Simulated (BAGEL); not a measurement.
# C3H4O2 (2-oxetanone): RI-MP2/def2-SVP (density fitting with cc-pvqz-jkfit)

Aim: the energy change on altering one bond length of C3H4O2 (2-oxetanone) at RI-MP2/def2-SVP (density fitting with cc-pvqz-jkfit), from 2 runs. 

Program for the calculation: BAGEL 1.2.2.

## (1) Starting point

C3H4O2: 9 atoms, total charge 0, spin state singlet. SMILES: `O=C1CCO1`. The shape is that of a PBE0-D4/def2-TZVP optimisation.

Bond lengths: O1–C2 1.183 Å, C2–C3 1.518 Å, C3–C4 1.525 Å, C2–O5 1.364 Å, C4–O5 1.455 Å, C3–H6 1.089 Å, C3–H7 1.089 Å, C4–H8 1.090 Å, C4–H9 1.090 Å. Some angles: O1–C2–C3 138.0°, O1–C2–O5 127.8°, C3–C2–O5 94.2°, C2–C3–C4 83.5°, C3–C4–O5 90.4°, C2–O5–C4 91.9°, C2–C3–H6 114.0°, C2–C3–H7 113.9°, C4–C3–H6 116.7°, C4–C3–H7 116.7°.

## (2) The energy at RI-MP2/def2-SVP (density fitting with cc-pvqz-jkfit)

input.json

```json
{ "bagel" : [

{
  "title" : "molecule",
  "basis" : "svp",
  "df_basis" : "cc-pvqz-jkfit",
  "angstrom" : true,
  "geometry" : [
    { "atom" : "O", "xyz" : [      -0.260390,       0.465310,      -2.282850 ] },
    { "atom" : "C", "xyz" : [      -0.252220,       0.226590,      -1.124240 ] },
    { "atom" : "C", "xyz" : [       0.770770,       0.020660,      -0.021540 ] },
    { "atom" : "C", "xyz" : [      -0.464540,      -0.184870,       0.848780 ] },
    { "atom" : "O", "xyz" : [      -1.325040,       0.034850,      -0.303280 ] },
    { "atom" : "H", "xyz" : [       1.413500,      -0.845800,      -0.170900 ] },
    { "atom" : "H", "xyz" : [       1.376610,       0.900810,       0.189430 ] },
    { "atom" : "H", "xyz" : [      -0.610920,      -1.186870,       1.251040 ] },
    { "atom" : "H", "xyz" : [      -0.647770,       0.569320,       1.613550 ] }
  ]
},

{
  "title" : "hf"
},

{
  "title" : "mp2",
  "ncore" : 5
}

]}
```

Command:

```sh
$ BAGEL_NUM_THREADS=1 BAGEL input.json > input.out
```

What it wrote:

```text
* using 1 threads per process

  ===============================================================
  ===============================================================

  *** Geometry ***

  { "atom" : "O", "xyz" : [     -0.492066,      0.879308,     -4.313961 ] },
  { "atom" : "C", "xyz" : [     -0.476627,      0.428193,     -2.124506 ] },
  { "atom" : "C", "xyz" : [      1.456544,      0.039042,     -0.040705 ] },
  { "atom" : "C", "xyz" : [     -0.877853,     -0.349354,      1.603962 ] },
  { "atom" : "O", "xyz" : [     -2.503963,      0.065857,     -0.573116 ] },
  { "atom" : "H", "xyz" : [      2.671128,     -1.598330,     -0.322954 ] },
  { "atom" : "H", "xyz" : [      2.601416,      1.702284,      0.357971 ] },
  { "atom" : "H", "xyz" : [     -1.154471,     -2.242859,      2.364123 ] },
  { "atom" : "H", "xyz" : [     -1.224108,      1.075859,      3.049168 ] },

  Number of auxiliary basis functions:      734

  Since a DF basis is specified, we compute 2- and 3-index integrals:
    o Being stored without compression. Storage requirement is 0.048 GB

  Number of basis functions:       90
  Number of electrons      :       38

    * METHOD: MOLECULE                             1.00

  *** RHF ***

  === Nuclear Repulsion ===
   172.6081966984

      * DIIS with orbital gradients will be used.

  === RHF iteration (svp) ===
      0       -265.22462966          0.01728894           0.18
      1       -265.36127565          0.01176024           0.18
      2       -265.43133624          0.00194737           0.18
      3       -265.43395420          0.00079910           0.18
      4       -265.43439085          0.00021279           0.18
      5       -265.43445960          0.00012699           0.17
      6       -265.43447966          0.00005416           0.18
      7       -265.43448668          0.00001553           0.18
      8       -265.43448689          0.00000801           0.18
      9       -265.43448693          0.00000200           0.18
     10       -265.43448693          0.00000081           0.18
     11       -265.43448694          0.00000028           0.18
     12       -265.43448694          0.00000012           0.18
     13       -265.43448694          0.00000004           0.18
     14       -265.43448694          0.00000002           0.18
     15       -265.43448694          0.00000001           0.18
     16       -265.43448694          0.00000000           0.18
    * SCF iteration converged.

    * Permanent dipole moment:
           (   -0.902614,     0.315284,    -1.620421) a.u.

    * METHOD: HF                                   3.36

  *** RHF ***

  === Nuclear Repulsion ===
   172.6081966984

      * DIIS with orbital gradients will be used.

  === RHF iteration (svp) ===
      0       -265.43448694          0.00000000           0.18
    * SCF iteration converged.

    * Permanent dipole moment:
           (   -0.902614,     0.315284,    -1.620421) a.u.

  === DF-MP2 calculation ===

    * freezing 5 orbitals
    * 3-index integral transformation done
    * assembly done

      MP2 correlation energy:   -0.7588203142      0.16

      MP2 total energy:       -266.1933072493

    * METHOD: MP2                                  0.54

  ===============================================================
```

Wall time 5.1 s (1 thread of Arm Neoverse N1, shared host); peak memory 0.16 GiB.

## (3) The distorted shape, same level

input.json

```json
{ "bagel" : [

{
  "title" : "molecule",
  "basis" : "svp",
  "df_basis" : "cc-pvqz-jkfit",
  "angstrom" : true,
  "geometry" : [
    { "atom" : "O", "xyz" : [   -0.143285,    1.266916,   -2.604660 ] },
    { "atom" : "C", "xyz" : [   -0.135115,    1.028196,   -1.446050 ] },
    { "atom" : "C", "xyz" : [    0.887875,    0.822266,   -0.343350 ] },
    { "atom" : "C", "xyz" : [   -0.347435,    0.616736,    0.526970 ] },
    { "atom" : "O", "xyz" : [   -1.207935,    0.836456,   -0.625090 ] },
    { "atom" : "H", "xyz" : [    1.530605,   -0.044194,   -0.492710 ] },
    { "atom" : "H", "xyz" : [    1.493715,    1.702416,   -0.132380 ] },
    { "atom" : "H", "xyz" : [   -0.610920,   -1.186870,    1.251040 ] },
    { "atom" : "H", "xyz" : [   -0.530665,    1.370926,    1.291740 ] }
  ]
},
{ "title" : "hf" },
{ "title" : "mp2", "ncore" : 5 }

]}
```

Command:

```sh
$ BAGEL_NUM_THREADS=1 BAGEL input.json > input.out
```

What it wrote:

```text
* using 1 threads per process

  ===============================================================
  ===============================================================

  *** Geometry ***

  { "atom" : "O", "xyz" : [     -0.270769,      2.394124,     -4.922094 ] },
  { "atom" : "C", "xyz" : [     -0.255330,      1.943009,     -2.732638 ] },
  { "atom" : "C", "xyz" : [      1.677841,      1.553858,     -0.648837 ] },
  { "atom" : "C", "xyz" : [     -0.656557,      1.165462,      0.995829 ] },
  { "atom" : "O", "xyz" : [     -2.282666,      1.580673,     -1.181249 ] },
  { "atom" : "H", "xyz" : [      2.892424,     -0.083515,     -0.931087 ] },
  { "atom" : "H", "xyz" : [      2.822712,      3.217100,     -0.250162 ] },
  { "atom" : "H", "xyz" : [     -1.154471,     -2.242859,      2.364123 ] },
  { "atom" : "H", "xyz" : [     -1.002812,      2.590675,      2.441035 ] },

  Number of auxiliary basis functions:      734

  Since a DF basis is specified, we compute 2- and 3-index integrals:
    o Being stored without compression. Storage requirement is 0.048 GB

  Number of basis functions:       90
  Number of electrons      :       38

    * METHOD: MOLECULE                             1.02

  *** RHF ***

  === Nuclear Repulsion ===
   169.8911638472

      * DIIS with orbital gradients will be used.

  === RHF iteration (svp) ===
      0       -265.06428216          0.01740444           0.19
      1       -265.20934369          0.01196661           0.18
      2       -265.28376179          0.00204491           0.18
      3       -265.28704366          0.00088499           0.19
      4       -265.28763032          0.00023750           0.19
      5       -265.28772056          0.00013387           0.19
      6       -265.28774184          0.00005590           0.19
      7       -265.28774868          0.00001956           0.19
      8       -265.28774906          0.00000914           0.19
      9       -265.28774913          0.00000328           0.18
     10       -265.28774914          0.00000158           0.19
     11       -265.28774914          0.00000054           0.19
     12       -265.28774914          0.00000027           0.19
     13       -265.28774914          0.00000010           0.19
     14       -265.28774914          0.00000005           0.19
     15       -265.28774914          0.00000003           0.18
     16       -265.28774914          0.00000001           0.18
     17       -265.28774914          0.00000001           0.18
    * SCF iteration converged.

    * Permanent dipole moment:
           (   -1.006389,    -0.125504,    -1.295464) a.u.

    * METHOD: HF                                   3.71

  *** RHF ***

  === Nuclear Repulsion ===
   169.8911638472

      * DIIS with orbital gradients will be used.

  === RHF iteration (svp) ===
      0       -265.28774914          0.00000000           0.18
    * SCF iteration converged.

    * Permanent dipole moment:
           (   -1.006389,    -0.125505,    -1.295464) a.u.

  === DF-MP2 calculation ===

    * freezing 5 orbitals
    * 3-index integral transformation done
    * assembly done

      MP2 correlation energy:   -0.7760964149      0.16

      MP2 total energy:       -266.0638455546

    * METHOD: MP2                                  0.54

  ===============================================================
```

Wall time 5.7 s (1 thread of Arm Neoverse N1, shared host); peak memory 0.16 GiB.

## (4) What came out

Level: RI-MP2/def2-SVP (density fitting with cc-pvqz-jkfit), 5 core orbitals frozen.

| quantity | value |
| --- | --- |
| first shape: total energy | -266.19331 Eh |
| first shape: correlation energy (5 core orbitals frozen) | -758.8 mEh |
| distorted shape: total energy | -266.06385 Eh |
| distorted shape: correlation energy (5 core orbitals frozen) | -776.1 mEh |
| energy change with the C4–H8 bond stretched from 1.090 to 1.961 Å | 3.523 eV |

In words: One bond (distorted shape) is far stretched, which a spin-restricted single reference describes badly; perturbation theory on it can break down and give far too much correlation. With the C4–H8 bond stretched from 1.090 to 1.961 Å the energy rises by 3.52 eV (340 kJ/mol). The first shape isn't relaxed at this level, so the change isn't measured from a minimum. A restricted reference can't describe the breaking bond well at this length.
